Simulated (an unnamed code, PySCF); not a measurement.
Dimer: H2O (SMILES O) (first 3 atoms) with ClF (SMILES FCl); geometry from B3LYP-D3(BJ)/def2-TZVP, rigid monomers moved along the line of their centres of mass till O1···Cl5 is 3.43 Å.
(charge 0, multiplicity 1):
```xyz
5

O     -0.32912     0.46415     0.02711
H     -0.71489    -0.33334    -0.35451
H      0.54676     0.55023    -0.36768
F      0.54616    -0.71374     4.90945
Cl     0.24280    -0.30386     3.31915
```

Monomers are frozen at their geometry in the pair; levels with a basis set take the counterpoise correction. Rows marked so take none.

Frozen-core correlation. Rows in 6-31G* carry no dispersion term and start afresh at each structure (6-31G* with six Cartesian d functions). MP2/6-31G* freezes PySCF's default core.

Codes used: the unnamed code with Gaussian orbitals; PySCF for 6-31G* rows, the dispersion terms. Values without a source in brackets are computed.

Q: Give the interaction energy at the level PBE-D3(BJ)/def2-TZVPPD.

A: -2.9 kcal/mol

Q: Give the interaction energy at the level MP2/6-31G* (no counterpoise).

A: -3.4 kcal/mol

Q: Predict the interaction energy from MP2/aug-cc-pV(D+d)Z.

A: -2.4 kcal/mol
